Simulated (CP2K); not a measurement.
# A workflow on CH2F (SMILES [CH2]F)

Wanted: a structure relaxation (doublet CH2F, UBLYP-D3(BJ)/DZVP-MOLOPT-SR-GTH), then energy and gradient (singlet CH2F+, BLYP-D3(BJ)/DZVP-MOLOPT-SR-GTH), then a geometry optimisation (singlet CH2F+, BLYP-D3(BJ)/DZVP-MOLOPT-SR-GTH), then energy and forces (doublet CH2F, UBLYP-D3(BJ)/DZVP-MOLOPT-SR-GTH) of CH2F. 

The results are computed with CP2K 2026.2.

## 1. Starting point

The species is CH2F (4 atoms), meant as a doublet with charge 0. As SMILES, `[CH2]F`. The coordinates come from a PBE0-D4/def2-TZVP relaxation. The run starts from this shape.

Bond lengths: C1–F2 1.331 Å, C1–H3 1.082 Å, C1–H4 1.082 Å. Angles: F2–C1–H3 115.0°, F2–C1–H4 115.1°, H3–C1–H4 124.6°.

## 2. A structure relaxation at UBLYP-D3(BJ)/DZVP-MOLOPT-SR-GTH (core potential, ngrids 5, three body dispersion yes) (run 1)

Input file molecule.pdb:

```
HETATM    1 C    MOL A   1      -0.030  -0.058  -0.131  1.00  0.00           C
HETATM    2 F    MOL A   1       0.950   0.694   0.365  1.00  0.00           F
HETATM    3 H    MOL A   1      -0.947   0.472  -0.352  1.00  0.00           H
HETATM    4 H    MOL A   1       0.027  -1.109   0.119  1.00  0.00           H
END
```

Input file run.inp:

```
&GLOBAL
   PROJECT_NAME run
   RUN_TYPE GEO_OPT
   PRINT_LEVEL LOW
&END GLOBAL

&FORCE_EVAL
   METHOD QS
   &DFT
      BASIS_SET_FILE_NAME BASIS_MOLOPT
      POTENTIAL_FILE_NAME GTH_POTENTIALS
      CHARGE 0
      MULTIPLICITY 2
      UKS T
      &QS
         METHOD GAPW
         EPS_DEFAULT 1.0E-10
      &END QS
      &MGRID
         CUTOFF 270
         REL_CUTOFF 40
         NGRIDS 5
      &END MGRID
      &POISSON
         PERIODIC NONE
         POISSON_SOLVER MULTIPOLE
      &END POISSON
      &SCF
         SCF_GUESS ATOMIC
         EPS_SCF 5.0E-07
         MAX_SCF 40
         &OT ON
            MINIMIZER DIIS
            PRECONDITIONER FULL_ALL
         &END OT
         &OUTER_SCF
            EPS_SCF 5.0E-07
            MAX_SCF 6
         &END OUTER_SCF
      &END SCF
      &XC
         &XC_FUNCTIONAL BLYP
         &END XC_FUNCTIONAL
         &VDW_POTENTIAL
            POTENTIAL_TYPE PAIR_POTENTIAL
            &PAIR_POTENTIAL
               TYPE DFTD3(BJ)
               PARAMETER_FILE_NAME dftd3.dat
               REFERENCE_FUNCTIONAL BLYP
               R_CUTOFF 15
               CALCULATE_C9_TERM T
            &END PAIR_POTENTIAL
         &END VDW_POTENTIAL
      &END XC
      &PRINT
         &MOMENTS
            PERIODIC F
            REFERENCE COM
            MAX_MOMENT 1
         &END MOMENTS
         &MULLIKEN OFF
         &END MULLIKEN
         &HIRSHFELD OFF
         &END HIRSHFELD
      &END PRINT
   &END DFT
   &SUBSYS
      &CELL
         ABC [angstrom] 8.3 8.2 7.1
         PERIODIC NONE
      &END CELL
      &TOPOLOGY
         COORD_FILE_NAME molecule.pdb
         COORD_FILE_FORMAT PDB
         CONN_FILE_FORMAT OFF
         &CENTER_COORDINATES
         &END CENTER_COORDINATES
      &END TOPOLOGY
      &KIND C
         BASIS_SET DZVP-MOLOPT-SR-GTH-q4
         POTENTIAL GTH-BLYP-q4
      &END KIND
      &KIND F
         BASIS_SET DZVP-MOLOPT-SR-GTH-q7
         POTENTIAL GTH-BLYP-q7
      &END KIND
      &KIND H
         BASIS_SET DZVP-MOLOPT-SR-GTH-q1
         POTENTIAL GTH-BLYP-q1
      &END KIND
   &END SUBSYS
&END FORCE_EVAL

&MOTION
   &GEO_OPT
      OPTIMIZER LBFGS
      MAX_ITER 60
      MAX_FORCE 4.5E-04
      RMS_FORCE 3.0E-04
   &END GEO_OPT
   &PRINT
      &TRAJECTORY
         &EACH
            GEO_OPT 1
         &END EACH
      &END TRAJECTORY
      &FORCES ON
         &EACH
            GEO_OPT 1
         &END EACH
      &END FORCES
      &RESTART OFF
      &END RESTART
      &RESTART_HISTORY OFF
      &END RESTART_HISTORY
   &END PRINT
&END MOTION
```

Run with:

```console
$ OMP_NUM_THREADS=2 cp2k.psmp run.inp > run.out
```

Standard output:

```text
CP2K| version string:                                       CP2K version 2026.2
[...]
 GLOBAL| Method name                                                        CP2K
[...]
 GLOBAL| Run type                                                        GEO_OPT
[...]
                             - Atoms:                                          4
[...]
                             - Spherical basis functions:                     36
[...]
 Number of electrons:                                                          7
[...]
     1 OT DIIS     0.15E+00    0.3     0.16022821       -29.6334657989 -2.96E+01
[...]
  *** SCF run converged in    23 steps ***
[...]
 ENERGY| Total FORCE_EVAL ( QS ) energy [hartree]            -31.026995559548617
[...]
 OPT| Step number                                                              1
[...]
 OPT| Total energy [hartree]                                      -31.0279288449
[...]
 OPT| Step number                                                             10
[...]
 OPT| Total energy [hartree]                                      -31.0284042716
[...]
 OPT| Step number                                                             11
[...]
     7 OT DIIS     0.15E+00    0.3     0.00000040       -31.0284047169 -5.72E-10
  *** SCF run converged in     7 steps ***
[...]
  Overlap energy of the core charge distribution:               0.00000079460349
  Self energy of the core charge distribution:                -80.81202183943120
  Core Hamiltonian energy:                                     23.29763694176929
  Hartree energy:                                              33.48785289560322
  Exchange-correlation energy:                                 -6.08551676508276
  Dispersion energy:                                           -0.00193870991429
[...]
 ENERGY| Total FORCE_EVAL ( QS ) energy [hartree]            -31.028404716919773
[...]
```

Run time: 46 s. Hardware: 2 threads of Arm Neoverse V2, shared host; peak memory 0.43 GiB.

Steps, from the record of the run:

| step | energy from the first frame kept (eV) |
| --- | --- |
| 0 | 0.0000 |
| 1 | -0.0254 |
| 2 | -0.0356 |
| 3 | -0.0364 |
| 4 | -0.0367 |
| 5 | -0.0372 |
| 6 | -0.0378 |
| 7 | -0.0379 |
| 8 | -0.0382 |
| 9 | -0.0383 |
| 10 | -0.0383 |
| 11 | -0.0383 |

After the run. Bond lengths: C1–F2 1.374 Å, C1–H3 1.080 Å, C1–H4 1.080 Å. Angles: F2–C1–H3 115.3°, F2–C1–H4 115.3°, H3–C1–H4 126.8°.

## 3. The singlet cation: energy and forces at BLYP-D3(BJ)/DZVP-MOLOPT-SR-GTH (core potential, ngrids 5, three body dispersion yes) (run 2)

Input file molecule.pdb:

```
HETATM    1 C    MOL A   1       4.094   4.242   3.439  1.00  0.00           C
HETATM    2 F    MOL A   1       5.127   5.018   3.906  1.00  0.00           F
HETATM    3 H    MOL A   1       3.195   4.780   3.175  1.00  0.00           H
HETATM    4 H    MOL A   1       4.177   3.186   3.649  1.00  0.00           H
END
```

Input file mol.inp:

```
&GLOBAL
  PROJECT mol
  RUN_TYPE ENERGY_FORCE
  PRINT_LEVEL MEDIUM
&END GLOBAL

&FORCE_EVAL
  METHOD QS
  &DFT
    BASIS_SET_FILE_NAME BASIS_MOLOPT
    POTENTIAL_FILE_NAME GTH_POTENTIALS
    CHARGE 1
    &QS
      METHOD GAPW
      EPS_DEFAULT 1.0E-10
    &END QS
    &MGRID
      CUTOFF 270
      REL_CUTOFF 40
      NGRIDS 5
    &END MGRID
    &POISSON
      PERIODIC NONE
      POISSON_SOLVER MULTIPOLE
    &END POISSON
    &SCF
      SCF_GUESS ATOMIC
      EPS_SCF 1.0E-07
      MAX_SCF 50
      &OT
        MINIMIZER DIIS
        PRECONDITIONER FULL_ALL
      &END OT
      &OUTER_SCF
        EPS_SCF 1.0E-07
        MAX_SCF 10
      &END OUTER_SCF
    &END SCF
    &XC
      &XC_FUNCTIONAL BLYP
      &END XC_FUNCTIONAL
      &VDW_POTENTIAL
        POTENTIAL_TYPE PAIR_POTENTIAL
        &PAIR_POTENTIAL
          TYPE DFTD3(BJ)
          PARAMETER_FILE_NAME dftd3.dat
          REFERENCE_FUNCTIONAL BLYP
          R_CUTOFF 15
          CALCULATE_C9_TERM T
        &END PAIR_POTENTIAL
      &END VDW_POTENTIAL
    &END XC
    &PRINT
      &MOMENTS
        PERIODIC F
        REFERENCE COM
        MAX_MOMENT 1
      &END MOMENTS
      &MO_CUBES
        NLUMO 5
        NHOMO -1
        WRITE_CUBE F
      &END MO_CUBES
      &HIRSHFELD OFF
      &END HIRSHFELD
    &END PRINT
  &END DFT
  &SUBSYS
    &CELL
      ABC 8.3 8.2 7.1
      PERIODIC NONE
    &END CELL
    &TOPOLOGY
      COORD_FILE_NAME molecule.pdb
      COORD_FILE_FORMAT PDB
      CONN_FILE_FORMAT OFF
      &CENTER_COORDINATES
      &END CENTER_COORDINATES
    &END TOPOLOGY
    &KIND C
      BASIS_SET DZVP-MOLOPT-SR-GTH-q4
      POTENTIAL GTH-BLYP-q4
    &END KIND
    &KIND F
      BASIS_SET DZVP-MOLOPT-SR-GTH-q7
      POTENTIAL GTH-BLYP-q7
    &END KIND
    &KIND H
      BASIS_SET DZVP-MOLOPT-SR-GTH-q1
      POTENTIAL GTH-BLYP-q1
    &END KIND
  &END SUBSYS
  &PRINT
    &FORCES ON
    &END FORCES
  &END PRINT
&END FORCE_EVAL
```

Run with:

```console
$ OMP_NUM_THREADS=2 cp2k.psmp -i mol.inp > mol.out 2>&1
```

Standard output:

```text
CP2K| version string:                                       CP2K version 2026.2
[...]
 GLOBAL| Method name                                                        CP2K
[...]
 GLOBAL| Run type                                                   ENERGY_FORCE
[...]
 DFT| Spin restricted Kohn-Sham (RKS) calculation                            RKS
 DFT| Multiplicity                                                             1
[...]
 DFT| Charge                                                                   1
[...]
 FUNCTIONAL| BECKE88:
 FUNCTIONAL| LYP:
[...]
 QS| Method:                                                                GAPW
[...]
 QS| Density cutoff [a.u.]:                                                135.0
[...]
 QS| Relative density cutoff [a.u.]:                                        20.0
[...]
                             - Atoms:                                          4
[...]
                             - Spherical basis functions:                     36
[...]
 Number of electrons:                                                         12
[...]
     1 OT DIIS     0.15E+00    0.1     0.47520973       -28.1476816000 -2.81E+01
[...]
    49 OT DIIS     0.15E+00    0.1     0.00000008       -30.6816122825 -3.62E-13
  *** SCF run converged in    49 steps ***
[...]
  Overlap energy of the core charge distribution:               0.00000079651690
  Self energy of the core charge distribution:                -80.81202183943120
  Core Hamiltonian energy:                                     22.56967210558183
  Hartree energy:                                              34.29197569611152
  Exchange-correlation energy:                                 -5.73214333860556
  Dispersion energy:                                           -0.00193872991001
[...]
 ENERGY| Total FORCE_EVAL ( QS ) energy [hartree]            -30.681612282472887
[...]
```

Wall time 8.1 s (2 threads of Arm Neoverse V2, shared host); peak memory 0.37 GiB.

## 4. The singlet cation: a geometry optimisation at BLYP-D3(BJ)/DZVP-MOLOPT-SR-GTH (core potential, ngrids 5, three body dispersion yes) (run 3)

molecule.pdb is that of step 3.

Input file qs.inp:

```
&GLOBAL
    PROJECT_NAME qs
    RUN_TYPE GEO_OPT
    PRINT_LEVEL LOW
&END GLOBAL

&FORCE_EVAL
    METHOD Quickstep
    &DFT
        BASIS_SET_FILE_NAME BASIS_MOLOPT
        POTENTIAL_FILE_NAME GTH_POTENTIALS
        CHARGE 1
        MULTIPLICITY 1
        # Quickstep
        &QS
            METHOD GAPW
            EPS_DEFAULT 1.0E-10
        &END QS
        # plane-wave cutoff in Ry
        &MGRID
            CUTOFF 270
            REL_CUTOFF 40
            NGRIDS 5
        &END MGRID
        # isolated system
        &POISSON
            PERIODIC NONE
            POISSON_SOLVER MULTIPOLE
        &END POISSON
        # self-consistent field
        &SCF
            SCF_GUESS ATOMIC
            EPS_SCF 1.0E-07
            MAX_SCF 50
            &OT ON
                MINIMIZER DIIS
                PRECONDITIONER FULL_ALL
            &END OT
            &OUTER_SCF
                EPS_SCF 1.0E-07
                MAX_SCF 10
            &END OUTER_SCF
        &END SCF
        # functional
        &XC
            &XC_FUNCTIONAL BLYP
            &END XC_FUNCTIONAL
            &VDW_POTENTIAL
                POTENTIAL_TYPE PAIR_POTENTIAL
                &PAIR_POTENTIAL
                    TYPE DFTD3(BJ)
                    PARAMETER_FILE_NAME dftd3.dat
                    REFERENCE_FUNCTIONAL BLYP
                    R_CUTOFF 15
                    CALCULATE_C9_TERM T
                &END PAIR_POTENTIAL
            &END VDW_POTENTIAL
        &END XC
        # extra output
        &PRINT
            &MOMENTS
                PERIODIC F
                REFERENCE COM
                MAX_MOMENT 1
            &END MOMENTS
            &MULLIKEN OFF
            &END MULLIKEN
            &HIRSHFELD OFF
            &END HIRSHFELD
        &END PRINT
    &END DFT
    # atoms, cell and kinds
    &SUBSYS
        &CELL
            ABC [angstrom] 8.3 8.2 7.1
            PERIODIC NONE
        &END CELL
        &TOPOLOGY
            COORD_FILE_NAME molecule.pdb
            COORD_FILE_FORMAT PDB
            CONN_FILE_FORMAT OFF
            &CENTER_COORDINATES
            &END CENTER_COORDINATES
        &END TOPOLOGY
        &KIND C
            BASIS_SET DZVP-MOLOPT-SR-GTH-q4
            POTENTIAL GTH-BLYP-q4
        &END KIND
        &KIND F
            BASIS_SET DZVP-MOLOPT-SR-GTH-q7
            POTENTIAL GTH-BLYP-q7
        &END KIND
        &KIND H
            BASIS_SET DZVP-MOLOPT-SR-GTH-q1
            POTENTIAL GTH-BLYP-q1
        &END KIND
    &END SUBSYS
&END FORCE_EVAL

# ionic moves
&MOTION
    &GEO_OPT
        OPTIMIZER LBFGS
        MAX_ITER 60
        MAX_FORCE 4.5E-04
        RMS_FORCE 3.0E-04
    &END GEO_OPT
    # extra output
    &PRINT
        &TRAJECTORY
            &EACH
                GEO_OPT 1
            &END EACH
        &END TRAJECTORY
        &FORCES ON
            &EACH
                GEO_OPT 1
            &END EACH
        &END FORCES
        &RESTART OFF
        &END RESTART
        &RESTART_HISTORY OFF
        &END RESTART_HISTORY
    &END PRINT
&END MOTION
```

Run with:

```console
$ OMP_NUM_THREADS=2 cp2k.psmp -i qs.inp > qs.out 2>&1
```

Standard output:

```text
CP2K| version string:                                       CP2K version 2026.2
[...]
 GLOBAL| Method name                                                        CP2K
[...]
 GLOBAL| Run type                                                        GEO_OPT
[...]
                             - Atoms:                                          4
[...]
                             - Spherical basis functions:                     36
[...]
 Number of electrons:                                                         12
[...]
     1 OT DIIS     0.15E+00    0.1     0.47520973       -28.1476816000 -2.81E+01
[...]
  *** SCF run converged in    49 steps ***
[...]
 ENERGY| Total FORCE_EVAL ( QS ) energy [hartree]            -30.681612282472074
[...]
 OPT| Step number                                                              1
[...]
 OPT| Total energy [hartree]                                      -30.6911232938
[...]
 OPT| Step number                                                              9
[...]
 OPT| Total energy [hartree]                                      -30.6962860027
[...]
 OPT| Step number                                                             10
[...]
     7 OT DIIS     0.15E+00    0.1     0.00000002       -30.6962864540 -1.55E-12
  *** SCF run converged in     7 steps ***
[...]
  Overlap energy of the core charge distribution:               0.00000047380696
  Self energy of the core charge distribution:                -80.81202183943120
  Core Hamiltonian energy:                                     22.77553083094942
  Hartree energy:                                              34.06487963745563
  Exchange-correlation energy:                                 -5.76067922506959
  Dispersion energy:                                           -0.00194352080215
[...]
 ENERGY| Total FORCE_EVAL ( QS ) energy [hartree]            -30.696286453950702
[...]
```

Run time: 27 s. Hardware: 2 threads of Arm Neoverse V2, shared host; peak memory 0.37 GiB.

Steps, from the record of the run:

| step | energy from the first frame kept (eV) |
| --- | --- |
| 0 | 0.0000 |
| 1 | -0.2588 |
| 2 | -0.3526 |
| 3 | -0.3714 |
| 4 | -0.3947 |
| 5 | -0.3986 |
| 6 | -0.3990 |
| 7 | -0.3992 |
| 8 | -0.3993 |
| 9 | -0.3993 |
| 10 | -0.3993 |

After the run. Bond lengths: C1–F2 1.260 Å, C1–H3 1.102 Å, C1–H4 1.102 Å. Angles: F2–C1–H3 116.7°, F2–C1–H4 116.7°, H3–C1–H4 126.6°.

## 5. Energy and forces at UBLYP-D3(BJ)/DZVP-MOLOPT-SR-GTH (core potential, ngrids 5, three body dispersion yes) (run 4)

Input file molecule.pdb:

```
HETATM    1 C    MOL A   1       4.085   4.269   3.533  1.00  0.00           C
HETATM    2 F    MOL A   1       5.069   4.978   3.873  1.00  0.00           F
HETATM    3 H    MOL A   1       3.196   4.802   3.159  1.00  0.00           H
HETATM    4 H    MOL A   1       4.199   3.178   3.642  1.00  0.00           H
END
```

Edit mol.inp of step 3 so:

```diff
@@ -1,3 +1,3 @@
 &GLOBAL
-  PROJECT mol
+  PROJECT_NAME mol
   RUN_TYPE ENERGY_FORCE
@@ -7,3 +7,3 @@
 &FORCE_EVAL
-  METHOD QS
+  METHOD QUICKSTEP
   &DFT
@@ -11,3 +11,4 @@
     POTENTIAL_FILE_NAME GTH_POTENTIALS
-    CHARGE 1
+    MULTIPLICITY 2
+    LSD T
     &QS
@@ -27,4 +28,4 @@
       SCF_GUESS ATOMIC
-      EPS_SCF 1.0E-07
-      MAX_SCF 50
+      EPS_SCF 5.0E-07
+      MAX_SCF 40
       &OT
@@ -34,4 +35,4 @@
       &OUTER_SCF
-        EPS_SCF 1.0E-07
-        MAX_SCF 10
+        EPS_SCF 5.0E-07
+        MAX_SCF 6
       &END OUTER_SCF
@@ -59,3 +60,3 @@
       &MO_CUBES
-        NLUMO 5
+        NLUMO 3
         NHOMO -1
```

Run with:

```console
$ OMP_NUM_THREADS=2 cp2k.psmp -i mol.inp > mol.out 2>&1
```

Standard output:

```text
CP2K| version string:                                       CP2K version 2026.2
[...]
 GLOBAL| Method name                                                        CP2K
[...]
 GLOBAL| Run type                                                   ENERGY_FORCE
[...]
 DFT| Spin unrestricted (spin-polarized) Kohn-Sham calculation               UKS
 DFT| Multiplicity                                                             2
[...]
 DFT| Charge                                                                   0
[...]
 FUNCTIONAL| BECKE88:
 FUNCTIONAL| LYP:
[...]
 QS| Method:                                                                GAPW
[...]
 QS| Density cutoff [a.u.]:                                                135.0
[...]
 QS| Relative density cutoff [a.u.]:                                        20.0
[...]
                             - Atoms:                                          4
[...]
                             - Spherical basis functions:                     36
[...]
 Number of electrons:                                                          7
[...]
     1 OT DIIS     0.15E+00    0.3     0.15218544       -29.6463735260 -2.96E+01
[...]
    24 OT DIIS     0.15E+00    0.3     0.00000040       -31.0172697520 -4.21E-11
  *** SCF run converged in    24 steps ***
[...]
  Overlap energy of the core charge distribution:               0.00000047054479
  Self energy of the core charge distribution:                -80.81202183943120
  Core Hamiltonian energy:                                     23.51693613395550
  Hartree energy:                                              33.26796514461103
  Exchange-correlation energy:                                 -6.10733539919130
  Dispersion energy:                                           -0.00194352002555
[...]
 ENERGY| Total FORCE_EVAL ( QS ) energy [hartree]            -31.017269752026614
[...]
```

Wall time 7.8 s (2 threads of Arm Neoverse V2, shared host); peak memory 0.43 GiB.

## 6. Outcome

```
                                                                  quantity         value
           run 1, UBLYP-D3(BJ)/DZVP-MOLOPT-SR-GTH: total energy at the end  -31.02840 Eh
                     run 1, UBLYP-D3(BJ)/DZVP-MOLOPT-SR-GTH: dipole moment        1.39 D
                 run 1, UBLYP-D3(BJ)/DZVP-MOLOPT-SR-GTH: dispersion energy  -5.09 kJ/mol
                              run 1, UBLYP-D3(BJ)/DZVP-MOLOPT-SR-GTH: ⟨S²⟩         0.754
                                       singlet cation, run 2: total energy  -30.68161 Eh
                                        singlet cation, run 2: HOMO energy     -18.28 eV
                                        singlet cation, run 2: LUMO energy     -13.85 eV
                                      singlet cation, run 2: HOMO–LUMO gap       4.43 eV
                                  singlet cation, run 2: dispersion energy  -5.09 kJ/mol
                           singlet cation, run 2: largest force on an atom    5.220 eV/Å
                            singlet cation, run 3: total energy at the end  -30.69629 Eh
                                  singlet cation, run 3: dispersion energy  -5.10 kJ/mol
                      run 4, UBLYP-D3(BJ)/DZVP-MOLOPT-SR-GTH: total energy  -31.01727 Eh
                     run 4, UBLYP-D3(BJ)/DZVP-MOLOPT-SR-GTH: dipole moment        0.86 D
run 4, UBLYP-D3(BJ)/DZVP-MOLOPT-SR-GTH: HOMO energy (highest over α and β)      -4.08 eV
 run 4, UBLYP-D3(BJ)/DZVP-MOLOPT-SR-GTH: LUMO energy (lowest over α and β)      -1.62 eV
                 run 4, UBLYP-D3(BJ)/DZVP-MOLOPT-SR-GTH: dispersion energy  -5.10 kJ/mol
          run 4, UBLYP-D3(BJ)/DZVP-MOLOPT-SR-GTH: largest force on an atom    5.963 eV/Å
   adiabatic ionisation energy (to the singlet cation, no zero-point term)      9.037 eV
```

In words: The adiabatic ionisation energy (to the singlet cation, no zero-point term) is 9.04 eV (208 kcal/mol). The largest force (run 4, UBLYP-D3(BJ)/DZVP-MOLOPT-SR-GTH) is 5.96 eV/Å: the shape isn't a stationary point for this species at this level. The optimisation (run 1, UBLYP-D3(BJ)/DZVP-MOLOPT-SR-GTH) took 11 steps and changed the energy by -0.038 eV. The optimisation (singlet cation, run 3) took 10 steps and changed the energy by -0.399 eV.
